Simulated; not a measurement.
Input:
A basis named .json is the Basis Set Exchange file of that set.

Input:
```yaml
crystal:
  periodic: [false, false, false]
  atoms:
    - {symbol: Al, position_ang: [-0.00000000, -0.00000000, -0.11870982]}
    - {symbol: H, position_ang: [0.00000000, 0.00000000, 1.54322771]}
basis:
  gaussian:
    orbitals: aug-cc-pV_D+d_Z.json
magnetization: {spin_polarized: false}
correlation: {method: ccsd_t, electrons: outside_noble_gas}
output: {forces: true}
```

Question: What final total energy does it print?

Answer: -242.53411 Eh (CCSD(T)/aug-cc-pV(D+d)Z). The basis has 41 functions.
